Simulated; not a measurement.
What it costs to change the join: TiAl (0 0 1) on hexagonal La2O3 (0 0 1)

Periodic stacks without vacuum, TiAl (0 0 1) on hexagonal La2O3 (0 0 1); both interfaces of a cell carry the change. As cut, the substrate ends in O and O planes and the film in Ti and Ti planes. All cells share the in-plane lattice within 0.1 %; atoms, period and the film's lateral shift were relaxed first with the CHGNet potential, then at PBE, once from one start each, so registries can end apart. The unchanged cell is such a single relaxation too: if a lower arrangement of it exists, the changes cost more than shown.

Plane-wave PAW runs of the program, PBE at 420 eV, without spin–orbit coupling or a Hubbard term. The stacks are run without spin polarisation. The cells are models built for this series, cut from the relaxed bulk crystals, not measured interface structures.

```json
[
 {"cell": "unchanged", "atoms gained or lost": "–", "period at the end (Å)": "24.20", "total energy (eV)": "-131561.357", "energy per atom added, swapped in or removed (eV)": "–"},
 {"cell": "1 H added at each interface", "atoms gained or lost": "+2 H", "period at the end (Å)": "24.96", "total energy (eV)": "-131594.221", "energy per atom added, swapped in or removed (eV)": "-0.56"},
 {"cell": "one O vacancy in the substrate about 2 Å from each interface", "atoms gained or lost": "−2 O", "period at the end (Å)": "24.29", "total energy (eV)": "-130422.216", "energy per atom added, swapped in or removed (eV)": "+4.60"},
 {"cell": "one O vacancy in the substrate at each interface", "atoms gained or lost": "−2 O", "period at the end (Å)": "24.21", "total energy (eV)": "-130422.562", "energy per atom added, swapped in or removed (eV)": "?"}
]
```

References, each relaxed at the same level, per atom: H from H2 molecule in a box, -15.872 eV; O from O2 molecule in a box, -564.968 eV. O2 is the spin-polarised triplet, which PBE overbinds. Gases are single molecules in a box, without zero-point energy.

Q: Work out the missing value, for «one O vacancy in the substrate at each interface», and say where it stands among the rows.

A: [-130422.562 − (-131561.357) + 2 × (-564.968)] / 2 = +4.43 eV, number 2 of 3 from the lowest. A positive value means that the change costs energy against the references at 0 K, at PBE.
